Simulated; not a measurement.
## Molecular dynamics of BH$_{3}$O

Input:

```yaml
crystal:
  periodic: [false, false, false]
  atoms:
    - { symbol: B, position_ang: [-0.226628, -0.355764, 0.069029] }
    - { symbol: O, position_ang: [0.415604, 0.80935, 0.36076] }
    - { symbol: H, position_ang: [-0.826257, -0.863913, 0.996017] }
    - { symbol: H, position_ang: [-0.189651, -0.841151, -1.050088] }
    - { symbol: H, position_ang: [0.876831, 1.177778, -0.417119] }
basis:
  gaussian: { orbitals: cc-pVDZ }
hamiltonian:
  xc: pbe
  dispersion: d4
md:
  timestep: 1.0
  n_steps: 300
  ensemble: nvt_langevin
  temperature: 400.0
  initial_velocities: maxwell_boltzmann
  seed: 338913
  friction: 1.0
scf:
  lower_state_search: "off"
```

Launched with:

```bash
$ dft run input.yaml --threads 1 --pin off --max-ram 2048MiB --backend cpu --events-out ev --progress --plain --runs-dir out
```

It starts from a relaxed structure.

Output, in part (step lines, the closing report, with atoms numbered from 0):

```
md step     0: t =     0.00 fs  T =   320.0 K  F+E_penalty+E_count = -2769.50137588 eV  E_kin = 0.206816 eV  (13 SCF iters)
[... lines left out ...]
Total energy: -2769.29240663 eV, -101.7696188500 hartree
Atom 0 at    -0.180226    -0.297896     0.098132 Å, force     1.386737     1.573605    -0.857899 eV/Å
Atom 1 at     0.541072     0.842318     0.480742 Å, force    -0.822329    -1.347231     1.071297 eV/Å
Atom 2 at    -0.820845    -0.949587     0.883768 Å, force    -0.152917     0.224720     0.193841 eV/Å
Atom 3 at    -0.033199    -0.490714    -1.102759 Å, force    -0.332704    -0.691018     0.073348 eV/Å
Atom 4 at     1.220996     1.064023    -0.170294 Å, force    -0.078787     0.239924    -0.480588 eV/Å
Dipole moment:     0.211356     0.076352    -0.177018 e Å
```

The steps, from the saved trajectory:

```csv
time (fs),T (K),potential energy less start (eV)
0.0,320,0.000
10.0,299,0.139
20.0,376,0.058
30.0,300,0.101
40.0,382,0.144
50.0,316,0.095
60.0,311,0.146
70.0,322,0.301
80.0,472,0.121
90.0,356,0.073
100.0,416,0.188
110.0,401,0.103
120.0,395,0.142
130.0,218,0.254
140.0,922,0.172
150.0,235,0.179
160.0,437,0.448
170.0,435,0.300
180.0,504,0.228
190.0,327,0.175
200.0,361,0.164
210.0,311,0.204
220.0,227,0.149
230.0,527,0.194
240.0,998,0.097
250.0,382,0.074
260.0,541,0.094
270.0,320,0.123
280.0,458,0.150
290.0,499,0.215
300.0,149,0.209
```

The run went to its last step. A run of 0.3 ps of so small a system gives no equilibrium averages. The friction is so strong that the motion is overdamped, so the time scale means little.

The same pairs are bonded in the first frame and the last. Pairs count as bonded within 1.25 times the sum of covalent radii (0.12 Å more for H–H).

Last frame:

```xyz
5
Properties=species:S:1:pos:R:3
B -0.180 -0.298 0.098
O 0.541 0.842 0.481
H -0.821 -0.950 0.884
H -0.033 -0.491 -1.103
H 1.221 1.064 -0.170
```

Run time: 110 s on 1 thread of Arm Neoverse V2 (shared host), peak memory 0.08 GiB.
